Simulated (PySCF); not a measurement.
Constitutional and geometric isomers with formula C3H6O. Gas-phase values, no solvent. One relaxed conformer stands for each flexible species; it need not be the lowest. Strings in code marks are SMILES.

Level of theory: B3LYP-D3(BJ)/def2-TZVP in PySCF. All candidates: neutral, multiplicity 1. B3LYP has the VWN-RPA correlation part, as in Gaussian. 

HOMO–LUMO gap: 6.63 eV
HOMO: -6.13 eV

Task: Say which member has these values.
(A) `C/C=C\O` (C–C–O–H torsion 180°)
(B) `CCC=O` (C–C–C–O torsion 124°)
(C) `C[C@@H]1CO1`
(D) `OC1CC1` (H–O–C–C torsion 144°)

Result: A, `C/C=C\O` (C–C–O–H torsion 180°). The others give `OC1CC1` (H–O–C–C torsion 144°): 8.23 eV, -7.33 eV; `CCC=O` (C–C–C–O torsion 124°): 6.16 eV, -7.17 eV; `C[C@@H]1CO1`: 8.73 eV, -7.51 eV
